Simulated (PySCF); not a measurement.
Two structures of CH3FOS2, singlet, reached by relaxing down either side of one saddle point (PBE0-D4/def2-TZVP). Energies are electronic, without zero-point energy. PySCF 2.14 with density fitting (its default auxiliary sets; JK sets also for MP2 and CCSD(T)); basis: def2-TZVPP and def2-QZVPP; cores frozen in the correlated methods. Extrapolation: Hartree–Fock as exp(−7.88 √X), correlation as X^−2.97. First:

H1  (-0.964, -0.669, 0.428)
O2  (-0.198, -0.231, 0.873)
C3  (0.554, 0.364, -0.020)
S4  (1.937, 1.172, 0.637)
S5  (0.293, 0.400, -1.650)
H6  (-1.375, -0.707, -1.375)
F7  (-1.992, -1.176, -0.797)
H8  (1.690, 0.852, 1.921)
(Å)

Second:

| atom | x (Å) | y (Å) | z (Å) |
| --- | --- | --- | --- |
| H1 | -1.4656 | -0.9864 | 0.3949 |
| O2 | -0.1233 | -0.1969 | 0.8833 |
| C3 | 0.5380 | 0.3397 | 0.0227 |
| S4 | 2.0142 | 1.2377 | 0.3681 |
| S5 | 0.1729 | 0.3347 | -1.6966 |
| H6 | -0.9492 | -0.4022 | -1.5476 |
| F7 | -2.1605 | -1.3531 | -0.1376 |
| H8 | 1.9346 | 1.0112 | 1.6904 |

**Question.** Which bonds change from the first to the second?

**Answer.** CH₂OS₂ ([OH][C]([S])[SH]) + HF → CH₂OS₂ ([O][C]([SH])[SH]) + HF; bonds formed: H1–F7, S5–H6; bonds broken: H1–O2, H6–F7.

**Question.** Give the saddle point's structure and its height above each. (To be estimated.)

**Answer.** The calculation gives: 46.8 kJ/mol above the first and 57.4 kJ/mol above the second (CCSD(T) at an estimated basis limit (MP2 extrapolated from triple and quadruple zeta, plus CCSD(T) − MP2 in triple zeta)).
```
8
angstrom
H -1.1067 -0.7542 0.3630
O -0.2054 -0.2383 0.8794
C 0.4890 0.3159 -0.0164
S 1.9231 1.1798 0.4410
S 0.1104 0.2745 -1.6754
H -1.1241 -0.5659 -1.2861
F -1.8679 -1.1435 -0.4613
H 1.7817 0.9320 1.7556
```

T1 diagnostic: at most 0.017.

Labels in which every atom is bracketed show which atoms are joined, not bond orders.

For scale, one of the runs: CCSD(T)/def2-TZVPP, 219 basis functions, launched by `OMP_NUM_THREADS=4 python run.py`. The run took 18 min on 4 CPU threads of an Intel Xeon (shared host), with 4 GiB of host memory at its peak.
